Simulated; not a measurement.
# Redistribution: C2H3ClO + CH5N → C2H5NO + CH3Cl

Species: C2H3ClO `CC(=O)Cl`, singlet; CH5N (methylamine) `CN`, singlet; C2H5NO (acetamide) `CC(N)=O`, singlet; CH3Cl (chloromethane) `CCl`, singlet. The partners trade Cl for NH2; both sit on C, so the bond types are kept.

Shapes, held fixed at every level: PBE0-D4/def2-TZVP. Flexible molecules stand in one conformer, not always the lowest. Programs: an electronic-structure code. The zero-point and thermal change to 298 K, harmonic and unscaled (PBE0-D4/def2-TZVP), is +0.2 kJ/mol.

**Question.** Estimate the reaction enthalpy at 298 K.

**Answer.** From tabulated heats of formation (Active Thermochemical Tables, CRC Handbook of Chemistry and Physics), ΔH(298 K) = -58.6 kJ/mol. Nearest: PBE0-D4/def2-TZVPP (+0.1); farthest: CCSD/def2-SVP (+8.8). 7 of 7 levels lie within 10 kJ/mol. The CBS estimate extrapolates MP2 from def2-TZVPP and def2-QZVPP and adds CCSD(T) − MP2 in the triple-zeta set, cores frozen. Core time is wall time times threads, on shared x86 and Arm servers, and rough.

```
               level                   kind  ΔH (kJ/mol)  computed − measured core time (all species)
   PBE-D4/def2-TZVPP                    GGA        -50.7                 +7.9                    16 s
r2SCAN-D4/def2-TZVPP               meta-GGA        -54.3                 +4.3                    30 s
  PBE0-D4/def2-TZVPP          global hybrid        -58.5                 +0.1                    16 s
   B2PLYP/def2-TZVPP          double hybrid        -55.3                 +3.3                    27 s
       CCSD/def2-SVP  coupled cluster or CI        -49.8                 +8.8                       –
  CCSD(T)/def2-TZVPP  coupled cluster or CI        -52.6                 +6.0                 4.6 min
CCSD(T)/CBS estimate  coupled cluster or CI        -54.5                 +4.1                 6.9 min
```

Cost: 28 of the runs behind this (inputs of 5 to 9 atoms) took 0.45 to 54 s of wall time each (median 2 s), on 2 to 4 threads of Arm Neoverse V1 (where recorded). Of these: CCSD(T)/def2-SVP single point (4 runs), 0.45 to 1.8 s each; PBE0-D4/def2-TZVPP single point (4 runs), 1.1 to 1.5 s each; r2SCAN-D4/def2-TZVPP single point (4 runs), 2.1 to 2.9 s each; PBE0-D4/def2-TZVP vibrational analysis (4 runs), 16 to 54 s each. This isn't a like-for-like benchmark. Some hosts were shared with other jobs. The program was a development build.
